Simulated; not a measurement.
Stretching the C3–H7 bond in C3H6 (SMILES C=CC) (multiplicity 1 held, fragments rigid). Energies count from the point at 1.094 Å.
Geometry at that point (charge 0, multiplicity 1):
```xyz
9

C      1.246     0.071    -0.349
C      0.180    -0.146     0.412
C     -1.239     0.052    -0.016
H      1.150     0.419    -1.372
H      2.250    -0.092     0.020
H      0.327    -0.495     1.431
H     -1.743     0.782     0.624
H     -1.300     0.403    -1.047
H     -1.806    -0.880     0.064
```

Restricted levels (R-, RO-) in cc, def2 and unpolarised 6-31G sets keep to the state of the molecule at rest. U- levels take the lowest unrestricted solution at each point, which mixes spins at long bonds. Active spaces are followed from a long bond inwards. Curves can end on different states.

Correlated levels freeze the cores.

Run with an electronic-structure code (Gaussian basis) for Hartree–Fock, density functionals and correlated methods.

Energies in eV.

| R (Å) | R-MP2/cc-pVDZ | U-SCS-MP2/cc-pVDZ | U-CCSD(T)/cc-pVDZ | CASSCF(2,2)/cc-pVDZ | FIC-NEVPT4(SD) on CASSCF(2,2)/cc-pVDZ | FIC-MRCISD+Q on CASSCF(2,2)/cc-pVDZ |
|---|---|---|---|---|---|---|
| 0.875 | 1.42 | 1.43 | 1.44 | 1.46 | 1.44 | 1.43 |
| 0.985 | 0.30 | 0.31 | 0.32 | 0.33 | 0.32 | 0.32 |
| 1.094 | 0.00 | 0.00 | 0.00 | 0.00 | 0.00 | 0.00 |
| 1.203 | 0.14 | 0.13 | 0.12 | 0.09 | 0.12 | 0.12 |
| 1.313 | 0.50 | 0.49 | 0.47 | 0.41 | 0.46 | 0.47 |
| 1.477 | 1.24 | 1.22 | 1.16 | 1.04 | 1.15 | 1.16 |
| 1.641 | 2.03 | 2.25 | 1.89 | 1.71 | 1.87 | 1.88 |
| 1.914 | 3.23 | 3.85 | 3.00 | 2.66 | 2.90 | 2.91 |
| 2.188 | 4.21 | 4.45 | 3.82 | 3.34 | 3.64 | 3.64 |
| 2.516 | 5.08 | 4.71 | 4.36 | 3.83 | 4.16 | 4.17 |
| 2.954 | 5.81 | 4.81 | 4.55 | 4.12 | 4.47 | 4.48 |
| 3.501 | 6.16 | 4.84 | 4.60 | 4.22 | 4.58 | 4.59 |

Doubts at one or more of the structures used: a restricted determinant that unrestricted orbitals would lower (R-MP2/cc-pVDZ); a spin-contaminated determinant (U-SCS-MP2/cc-pVDZ, U-CCSD(T)/cc-pVDZ); T1 above 0.05 (U-CCSD(T)/cc-pVDZ); the program's own flag: large difference (U-CCSD(T)/cc-pVDZ).

The program is a first-principles code.
